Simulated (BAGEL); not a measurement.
# NEVPT2(7,7)/6-31G(d) (density fitting with cc-pvqz-jkfit, spherical functions) run of [BH3]− (SMILES [BH3-])

What is the energy change on altering one bond length of [BH3]− at NEVPT2(7,7)/6-31G* (density fitting with cc-pvqz-jkfit, spherical functions)? 

Program for the calculation: BAGEL 1.2.2.

3 further runs of the same task are left out: 1 that didn't finish, 2 set aside as unsound or not needed. Runs told in other sessions of the task aren't counted.

## Step 1: The structure to begin with

The species is [BH3]− (4 atoms), meant as a doublet with charge -1. As SMILES, `[BH3-]`. The shape is that of a GFN2-xTB optimisation.

Bond lengths: B1–H2 1.254 Å, B1–H3 1.254 Å, B1–H4 1.254 Å. Angles: H2–B1–H3 111.5°, H2–B1–H4 111.5°, H3–B1–H4 111.5°.

## Step 2: A single-point energy at NEVPT2(7,7)/6-31G(d) (density fitting with cc-pvqz-jkfit, spherical functions)

File calc.json:

```json
{ "bagel" : [

{
  "title" : "molecule",
  "basis" : "6-31gs.json",
  "df_basis" : "cc-pvqz-jkfit",
  "angstrom" : true,
  "geometry" : [
    { "atom" : "B", "xyz" : [    0.150430,   -0.037330,   -0.233800 ] },
    { "atom" : "H", "xyz" : [    0.917080,    0.452560,    0.628490 ] },
    { "atom" : "H", "xyz" : [   -0.279230,   -1.161080,    0.118390 ] },
    { "atom" : "H", "xyz" : [   -0.788270,    0.745860,   -0.513080 ] }
  ]
},
{
  "title" : "hf"
},
{
  "title" : "casscf",
  "nstate" : 1,
  "nact" : 7,
  "nclosed" : 1,
  "charge" : -1,
  "nspin" : 1,
  "maxiter" : 200,
  "natocc" : true
},
{
  "title" : "nevpt2",
  "nstate" : 1,
  "nact" : 7,
  "nclosed" : 1,
  "charge" : -1,
  "nspin" : 1,
  "maxiter" : 200,
  "natocc" : true,
  "ncore" : 1
},
{
  "title" : "print",
  "file" : "orbitals.molden",
  "orbitals" : true
}

]}
```

The basis set 6-31G* is read from a file made from the Basis Set Exchange's data (not shown).

Started as:

```bash
$ BAGEL_NUM_THREADS=1 BAGEL calc.json > calc.out
```

The program printed:

```text
* using 1 threads per process

  ===============================================================
  ===============================================================

  *** Geometry ***

  { "atom" : "B", "xyz" : [      0.284272,     -0.070543,     -0.441818 ] },
  { "atom" : "H", "xyz" : [      1.733030,      0.855214,      1.187674 ] },
  { "atom" : "H", "xyz" : [     -0.527668,     -2.194123,      0.223725 ] },
  { "atom" : "H", "xyz" : [     -1.489614,      1.409471,     -0.969581 ] },

  Number of auxiliary basis functions:      259

  Since a DF basis is specified, we compute 2- and 3-index integrals:
    o Being stored without compression. Storage requirement is 0.001 GB

  Number of basis functions:       20
  Number of electrons      :        8

    * METHOD: MOLECULE                             0.03

  *** RHF ***

  === Nuclear Repulsion ===
     7.0973512039

[... 8 lines left out ...]
    * SCF iteration converged.
[... 1 line left out ...]
    * Permanent dipole moment:
[... 22 lines left out ...]
    * Second-order optimization converged. *
[... 1 line left out ...]
     guess   0:   closed 111....              open ...1...

  === FCI iteration ===

      0  0       -26.32701846     7.41e-03      0.00
      1  0       -26.37030209     1.86e-03      0.00
      2  0       -26.37219037     4.31e-04      0.00
[... 9 lines of this table left out ...]
     12  0 *     -26.37229827     6.09e-11      0.00

     * ci vector, state   0, <S^2> = 0.7500
       222a...     0.9839977750
       2.2a..2     0.0582133621
       22.a.2.     0.0582087849

    * METHOD: CASSCF                               0.45

    * freezing 1 orbital

  === DF-NEVPT2 calculation ===

    * 3-index integral transformation done
    * assembly done

      NEVPT2 correlation energy:   -0.0453915466      0.00

          (+0)      0.0000000000
          (+0)'     0.0000000000
          (+1)      0.0000000000
          (+1)'     0.0000000000
          (+2)      0.0000000000
          (-1)      0.0000000000
          (-1)'    -0.0223086566
          (-2)     -0.0230828900

      NEVPT2 total energy:        -26.4176898131

    * METHOD: NEVPT2                               1.45

    * METHOD: PRINT                                0.00

  ===============================================================
```

Run time: 2.1 s. Hardware: 1 thread of Arm Neoverse V2, shared host; peak memory 0.2 GiB.

## Step 3: The distorted shape, same level

File input.json:

```json
{ "bagel" : [

{
  "title" : "molecule",
  "basis" : "6-31gs.json",
  "df_basis" : "cc-pvqz-jkfit",
  "angstrom" : true,
  "geometry" : [
    { "atom" : "B", "xyz" : [       1.276853,      -0.977144,       0.101331 ] },
    { "atom" : "H", "xyz" : [       2.043503,      -0.487254,       0.963621 ] },
    { "atom" : "H", "xyz" : [       0.847193,      -2.100894,       0.453521 ] },
    { "atom" : "H", "xyz" : [      -0.788270,       0.745860,      -0.513080 ] }
  ]
},

{ "title" : "hf" },

{ "title" : "casscf", "nstate" : 1, "nact" : 7, "nclosed" : 1, "charge" : -1, "nspin" : 1, "maxiter" : 200, "natocc" : true },

{
  "title" : "nevpt2",
  "nstate" : 1,
  "nact" : 7,
  "nclosed" : 1,
  "charge" : -1,
  "nspin" : 1,
  "maxiter" : 200,
  "natocc" : true,
  "ncore" : 1
},

{ "title" : "print", "file" : "orbitals.molden", "orbitals" : true }

]}
```

The basis set 6-31G* is read from a file made from the Basis Set Exchange's data (not shown).

Started as:

```bash
$ BAGEL_NUM_THREADS=1 BAGEL input.json > input.out
```

The program printed:

```text
* using 1 threads per process

  ===============================================================
  ===============================================================

  *** Geometry ***

  { "atom" : "B", "xyz" : [      2.412902,     -1.846535,      0.191488 ] },
  { "atom" : "H", "xyz" : [      3.861661,     -0.920777,      1.820980 ] },
  { "atom" : "H", "xyz" : [      1.600963,     -3.970114,      0.857030 ] },
  { "atom" : "H", "xyz" : [     -1.489614,      1.409471,     -0.969581 ] },

  Number of auxiliary basis functions:      259

  Since a DF basis is specified, we compute 2- and 3-index integrals:
    o Being stored without compression. Storage requirement is 0.001 GB

  Number of basis functions:       20
  Number of electrons      :        8

    * METHOD: MOLECULE                             0.04

  *** RHF ***

  === Nuclear Repulsion ===
     5.7450464853

[... 8 lines left out ...]
    * SCF iteration converged.
[... 1 line left out ...]
    * Permanent dipole moment:
[... 22 lines left out ...]
    * Second-order optimization converged. *
[... 7 lines left out ...]
      2  0       -26.26727773     1.35e-03      0.00
[... 15 lines of this table left out ...]
     18  0 *     -26.26923246     4.25e-11      0.00

     * ci vector, state   0, <S^2> = 0.7500
       222a...    -0.9508859828
       22.a2..    -0.2367786867
       22.2a..    -0.0889704694
       2.2a..2    -0.0588237725
       22aba..     0.0559163364
       22a.2..    -0.0547668947
       .22a.2.    -0.0502928495

    * METHOD: CASSCF                               0.58

    * freezing 1 orbital

  === DF-NEVPT2 calculation ===

    * 3-index integral transformation done
    * assembly done

      NEVPT2 correlation energy:   -0.0369484700      0.00

          (+0)      0.0000000000
          (+0)'     0.0000000000
          (+1)      0.0000000000
          (+1)'     0.0000000000
          (+2)      0.0000000000
          (-1)      0.0000000000
          (-1)'    -0.0193872872
          (-2)     -0.0175611828

      NEVPT2 total energy:        -26.3061809270

    * METHOD: NEVPT2                               1.53

    * METHOD: PRINT                                0.00

  ===============================================================
```

Wall time 2.4 s (1 thread of Arm Neoverse V2, shared host); peak memory 0.2 GiB.

## Step 4: Results

Level: NEVPT2(7,7)/6-31G* (density fitting with cc-pvqz-jkfit, spherical functions), 1 core orbital frozen.

| quantity | value |
| --- | --- |
| first shape: total energy | -26.41769 Eh |
| distorted shape: total energy | -26.30618 Eh |
| energy change with the B1–H4 bond stretched from 1.254 to 2.759 Å | 3.034 eV |

With the B1–H4 bond stretched from 1.254 to 2.759 Å the energy rises by 3.03 eV (293 kJ/mol). The first shape isn't relaxed at this level, so the change isn't measured from a minimum.
